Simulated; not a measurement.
The gradient vanishes at this geometry of methyl formate (point group C1).

```xyz
8

C     -1.0418    -0.1833     0.0698
O      0.2909    -0.7096     0.0897
C      1.2932     0.2224     0.1695
O      1.3281     1.1284    -0.8284
H     -1.2506     0.3304    -0.8713
H     -1.7024    -1.0418     0.1701
H     -1.1935     0.5034     0.9061
H      2.2760    -0.2501     0.2945
```
Charge 0, spin multiplicity 3.

### Question
Is this stationary point a minimum or a saddle point for B3LYP (VWN5)/def2-TZVP, unrestricted? Give the evidence from the Hessian.

### Answer
Minimum. Modes (cm⁻¹): 115, 139, 241, 410, 843, 923, 1069, 1114, 1168, 1213, 1272, 1468, 1488, 1502, 2988, 3020, 3082, 3134. At this level the state lies 98.2 kcal/mol above the end found at multiplicity 1. At this point <S²> = 2.01.
